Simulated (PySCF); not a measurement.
Lewis adducts of Al(CH3)3. All species are isolated molecules in the gas phase. One relaxed conformer stands for each flexible species; it need not be the lowest. Strings in code marks are SMILES.

These are B3LYP-D3(BJ)/def2-TZVP // PBE0-D3(BJ)/def2-SVP (PySCF) values and carry that method's errors. B3LYP has the VWN-RPA correlation part, as in Gaussian. Delta-SCF ions had no search for a lower state. Excitations are Tamm–Dancoff values on a coarser integration grid. The basis has no diffuse functions, so Rydberg states are missing or too high.

```
species                                      S1 excitation (TDA) (eV)  HOMO (eV)  T1 excitation (TDA) (eV)  vertical ionisation energy (Delta-SCF) (eV)  dipole moment (D)  S1 oscillator strength
-------------------------------------------  ------------------------  ---------  ------------------------  -------------------------------------------  -----------------  ----------------------
free base H2O (`O`)                                                 –      -8.62                         –                                        12.71               2.10                       –
adduct with N(CH3)3 ([Al(CH3)3(N(CH3)3)])                        6.10      -6.56                      5.98                                         8.57               4.74                   0.030
adduct with O(CH3)2                                              6.05      -6.56                      5.91                                         8.62                  –                   0.028
adduct with CO ([Al(CH3)3(CO)])                                  3.93      -7.15                         –                                         9.23               1.67                   0.000
adduct with pyridine ([Al(CH3)3(pyridine)])                      3.48      -6.33                      3.33                                         8.30                  –                   0.045
free base NCH                                                    7.82     -10.12                         –                                        13.67               3.05                   0.000
adduct with CH3CN ([Al(CH3)3(CH3CN)])                            4.52      -6.32                         –                                         8.38               7.91                   0.000
adduct with CH3OH ([Al(CH3)3(CH3OH)])                            5.45      -6.58                      5.36                                         8.69                  –                   0.012
```
